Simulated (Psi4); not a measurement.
**One shape, several levels: C2H2NO (SMILES [H]/N=C/[C]=O)**

Aim: a comparison of 3 runs (UHF/def2-SVP, UHF/6-311+G**, U-mPW1PW91/def2-TZVPP) of C2H2NO. Input form: a Python script.

Program for the calculation: Psi4 1.11.

## 1. The structure to begin with

The species is C2H2NO (6 atoms), meant as a doublet with charge 0. SMILES: `[H]/N=C/[C]=O`. Geometry: relaxed at GFN2-xTB.

Bond lengths: N1–C2 1.309 Å, C2–C3 1.341 Å, C3–O4 1.162 Å, N1–H5 1.015 Å, C2–H6 1.103 Å. Angles: N1–C2–C3 126.8°, C2–C3–O4 173.2°, N1–C2–H6 124.5°, C3–C2–H6 108.7°, C2–N1–H5 112.8°.

## 2. Energy and gradient at UHF/def2-SVP (run 1)

calc.py reads:

```python
import psi4

psi4.set_memory('1600 MB')
psi4.set_num_threads(1)
psi4.set_output_file('c2h2no.out', False)

molecule = psi4.geometry("""
0 2
N
C 1 1.308894
C 2 1.340897 1 126.81283
O 3 1.162378 1 160.58308 2 179.67711
H 1 1.01531 2 112.83547 3 179.97031
H 2 1.102757 1 124.51517 5 -0.0806
symmetry c1
""")

options = {'basis': 'def2-SVP', 'reference': 'uhf', 'puream': True, 'e_convergence': 1e-09, 'd_convergence': 1e-08, 'scf_type': 'pk', 'maxiter': 200}
psi4.set_options(options)

energy_value, wavefunction = psi4.gradient('hf', return_wfn=True)
psi4.oeprop(wavefunction, 'DIPOLE', 'LOWDIN_CHARGES', 'WIBERG_LOWDIN_INDICES')
print('gradient / Eh bohr^-1')
print(energy_value.np.round(6))
print(f'energy = {wavefunction.energy():.10f} Eh')
for k, v in sorted(psi4.core.scalar_variables().items()):
    print(f'{k:45s} {v:18.10f}')
```

Started as:

```bash
$ python calc.py
```

c2h2no.out:

```text
[...]
  Running in c1 symmetry.
[...]
  Nuclear repulsion =   96.174408408913422
[...]
  Multiplicity = 2
[...]
  Nalpha       = 15
  Nbeta        = 14
[...]
    Number of basis functions: 66
[...]
   @UHF iter   1:  -205.83870097448252   -7.39486e-01   7.30686e-03 ADIIS/DIIS
[...]
   @UHF iter  20:  -205.97610793949471   -3.92220e-12   7.28325e-09 DIIS
[...]
   @S^2 Observed:                8.608465359E-01
[...]
  @UHF Final Energy:  -205.97610793949471
   => Energetics <=
    Nuclear Repulsion Energy =             96.1744084089134219
    One-Electron Energy =                -470.1623075714317679
    Two-Electron Energy =                 168.0117912230236641
    Total Energy =                       -205.9761079394947103
  UHF NO Occupations:
  HONO-2 :   13  A 1.9982906
  HONO-1 :   14  A 1.9480002
[...]
  -Total Gradient:
     Atom            X                  Y                   Z
    ------   -----------------  -----------------  -----------------
       1        0.000031804775     0.004273053025     0.032349865823
       2       -0.000040496331    -0.029433859368    -0.024335175175
       3        0.000153807340     0.046788482875    -0.040011279831
       4       -0.000130853645    -0.032524508065     0.035249699225
       5       -0.000029643466     0.006150366873    -0.008773730424
       6        0.000015381326     0.004746464660     0.005520620381
[...]
```

On the terminal:

```text
gradient / Eh bohr^-1
[[ 3.2000e-05  4.2730e-03  3.2350e-02]
 [-4.0000e-05 -2.9434e-02 -2.4335e-02]
 [ 1.5400e-04  4.6788e-02 -4.0011e-02]
 [-1.3100e-04 -3.2525e-02  3.5250e-02]
 [-3.0000e-05  6.1500e-03 -8.7740e-03]
 [ 1.5000e-05  4.7460e-03  5.5210e-03]]
energy = -205.9761079395 Eh
CURRENT ENERGY                                   -205.9761079395
CURRENT REFERENCE ENERGY                         -205.9761079395
DD SOLVATION ENERGY                                 0.0000000000
HF KINETIC ENERGY                                 205.3233088091
HF POTENTIAL ENERGY                              -411.2994167485
HF TOTAL ENERGY                                  -205.9761079395
HF VIRIAL RATIO                                     2.0031793718
NUCLEAR REPULSION ENERGY                           96.1744084089
ONE-ELECTRON ENERGY                              -470.1623075714
PCM POLARIZATION ENERGY                             0.0000000000
PE ENERGY                                           0.0000000000
SCF ITERATION ENERGY                             -205.9761079395
SCF ITERATIONS                                     20.0000000000
SCF TOTAL ENERGY                                 -205.9761079395
TWO-ELECTRON ENERGY                               168.0117912230
```

It took 4.2 s on 1 thread of Intel Xeon Platinum 8259CL at 2.50GHz (Skylake/Cascade Lake), shared host; peak memory 0.22 GiB.

## 3. A single-point energy at UHF/6-311+G(d,p) (run 2)

run.py reads:

```python
import psi4

psi4.set_memory('1600 MB')
psi4.set_num_threads(1)
psi4.set_output_file('c2h2no.out', False)

molecule = psi4.geometry("""
0 2
N     -0.563700     0.543180    -1.070720
C     -0.102090     0.136940     0.084740
C      0.750150    -0.876020     0.298290
O      1.477140    -1.724690     0.618240
H     -1.198900     1.330750    -0.986410
H     -0.362610     0.589830     1.055870
symmetry c1
no_reorient
no_com
""")

options = {'basis': '6-311+G**', 'reference': 'uhf', 'puream': True, 'e_convergence': 1e-09, 'd_convergence': 1e-08, 'scf_type': 'pk', 'maxiter': 200}
psi4.set_options(options)

e, wfn = psi4.energy('scf', molecule=molecule, return_wfn=True)
psi4.oeprop(wfn, 'MULLIKEN_CHARGES', 'DIPOLE', 'WIBERG_LOWDIN_INDICES', title='SCF')
print(f'scf energy: {e:.10f} Eh')
```

Started as:

```bash
$ python run.py
```

c2h2no.out:

```text
[...]
  Running in c1 symmetry.
[...]
  Nuclear repulsion =   96.174411317368467
[...]
  Multiplicity = 2
[...]
  Nalpha       = 15
  Nbeta        = 14
[...]
    Number of basis functions: 100
[...]
   @UHF iter   1:  -206.04596378338709   -8.55416e-01   5.22745e-03 DIIS/ADIIS
[...]
   @UHF iter  20:  -206.19468526800017   -1.25340e-11   9.75628e-09 DIIS
[...]
   @S^2 Observed:                8.583799569E-01
[...]
  @UHF Final Energy:  -206.19468526800017
   => Energetics <=
    Nuclear Repulsion Energy =             96.1744113173684667
    One-Electron Energy =                -470.3982035033346847
    Two-Electron Energy =                 168.0291069179660326
    Total Energy =                       -206.1946852680001712
  UHF NO Occupations:
  HONO-2 :   13  A 1.9982119
  HONO-1 :   14  A 1.9497664
[...]
 Multipole Moments:
 ------------------------------------------------------------------------------------
     Multipole            Electronic (a.u.)      Nuclear  (a.u.)        Total (a.u.)
 ------------------------------------------------------------------------------------
 L = 1.  Multiply by 2.5417464519 to convert [e a0] to [Debye]
 Dipole X            :        -19.8152882           19.2715593           -0.5437288
 Dipole Y            :         24.3880495          -23.6388865            0.7491630
 Dipole Z            :          0.9495196           -0.3429475            0.6065722
 Magnitude           :                                                    1.1067141
[...]
```

Standard output:

```text
scf energy: -206.1946852680 Eh
```

It took 5.7 s on 1 thread of Intel Xeon Platinum 8259CL at 2.50GHz (Skylake/Cascade Lake), shared host; peak memory 0.38 GiB.

## 4. The energy at U-mPW1PW91/def2-TZVPP (DKH2, density fitting) (run 3)

c2h2no.xyz reads:

```xyz
6
C2H2NO
N     -0.563700     0.543180    -1.070720
C     -0.102090     0.136940     0.084740
C      0.750150    -0.876020     0.298290
O      1.477140    -1.724690     0.618240
H     -1.198900     1.330750    -0.986410
H     -0.362610     0.589830     1.055870
```

run.py reads:

```python
import psi4

psi4.set_memory(1600000000)
psi4.set_num_threads(1)
psi4.core.set_output_file('run.log', False)

with open('c2h2no.xyz') as f:
    atoms = ''.join(f.readlines()[2:])
mol = psi4.geometry('0 2\n' + atoms + 'symmetry c1\nno_reorient\nno_com')

psi4.set_options(dict(reference='uks', scf_type='disk_df', relativistic='dkh', dkh_order=2))

e = psi4.energy('mpw1pw91/def2-TZVPP')
print(f'mpw1pw91/def2-TZVPP energy: {e:.10f} Eh')
for k, v in sorted(psi4.core.scalar_variables().items()):
    print(f'{k:45s} {v:18.10f}')
```

Started as:

```bash
$ python run.py
```

run.log:

```text
[...]
  Running in c1 symmetry.
[...]
  Nuclear repulsion =   96.174411317368467
[...]
  Multiplicity = 2
[...]
  Nalpha       = 15
  Nbeta        = 14
[...]
    Number of basis functions: 152
[...]
   @DF-UKS iter   1:  -207.16958448522652   -3.26526e-01   5.10162e-03 ADIIS/DIIS
[...]
   @DF-UKS iter  11:  -207.43640368744485   -6.99212e-08   5.05645e-07 DIIS
[...]
   @S^2 Observed:                7.670971650E-01
[...]
  @DF-UKS Final Energy:  -207.43640368744485
   => Energetics <=
    Nuclear Repulsion Energy =             96.1744113173684667
    One-Electron Energy =                -471.2166578194704698
    Two-Electron Energy =                 188.1552253705738451
    DFT Exchange-Correlation Energy =     -20.5493825559166936
    Empirical Dispersion Energy =           0.0000000000000000
    VV10 Nonlocal Energy =                  0.0000000000000000
    Total Energy =                       -207.4364036874448516
[...]
 Multipole Moments:
 ------------------------------------------------------------------------------------
     Multipole            Electronic (a.u.)      Nuclear  (a.u.)        Total (a.u.)
 ------------------------------------------------------------------------------------
 L = 1.  Multiply by 2.5417464519 to convert [e a0] to [Debye]
 Dipole X            :        -19.5596639           19.2715593           -0.2881046
 Dipole Y            :         24.0902395          -23.6388865            0.4513530
 Dipole Z            :          1.0607566           -0.3429475            0.7178091
 Magnitude           :                                                    0.8955298
[...]
```

The script printed:

```text
mpw1pw91/def2-TZVPP energy: -207.4364036874 Eh
CURRENT ENERGY                                   -207.4364036874
CURRENT REFERENCE ENERGY                         -207.4364036874
DD SOLVATION ENERGY                                 0.0000000000
DFT FUNCTIONAL TOTAL ENERGY                      -207.4364036874
DFT TOTAL ENERGY                                 -207.4364036874
DFT VV10 ENERGY                                     0.0000000000
DFT XC ENERGY                                     -20.5493825559
GRID ELECTRONS ALPHA                               15.0000030484
GRID ELECTRONS BETA                                14.0000020160
GRID ELECTRONS TOTAL                               29.0000050644
NUCLEAR REPULSION ENERGY                           96.1744113174
ONE-ELECTRON ENERGY                              -471.2166578195
PCM POLARIZATION ENERGY                             0.0000000000
PE ENERGY                                           0.0000000000
SCF ITERATION ENERGY                             -207.4364036874
SCF ITERATIONS                                     11.0000000000
SCF TOTAL ENERGY                                 -207.4364036874
TWO-ELECTRON ENERGY                               188.1552253706
XC GRID RADIAL POINTS                              75.0000000000
XC GRID SPHERICAL POINTS                          302.0000000000
XC GRID TOTAL POINTS                           130198.0000000000
```

Wall time 17 s (1 thread of Intel Xeon Platinum 8259CL at 2.50GHz (Skylake/Cascade Lake), shared host); peak memory 0.73 GiB.

## 5. Overview of the runs

```csv
run,level,task,integrals,energy (Eh),dipole moment (D),HOMO energy (eV),LUMO energy (eV),wall time
1,UHF/def2-SVP,gradient,pk,-205.976108,2.70,-9.02,2.85,4.2 s
2,UHF/6-311+G**,energy,pk,-206.194685,2.81,-9.15,1.37,5.7 s
3,"U-mPW1PW91/def2-TZVPP (DKH2, density fitting)",energy,disk_df,-207.436404,2.28,-5.90,-2.20,17 s
```

## 6. Summary of results

| quantity | value |
| --- | --- |
| run 3: total energy | -207.43640 Eh |
| run 3: dipole moment | 2.28 D |
| run 3: HOMO energy (highest over α and β) | -5.90 eV |
| run 3: LUMO energy (lowest over α and β) | -2.20 eV |
| run 3: ⟨S²⟩ | 0.767 |

The dipole moment (its size) runs from 2.28 D (U-mPW1PW91/def2-TZVPP) to 2.81 D (UHF/6-311+G**). The two ends differ in method and basis and Hamiltonian. Spin contamination of the reference: run 1 ⟨S²⟩ = 0.86, run 2 ⟨S²⟩ = 0.86. All runs together took 27 s, the longest 17 s.
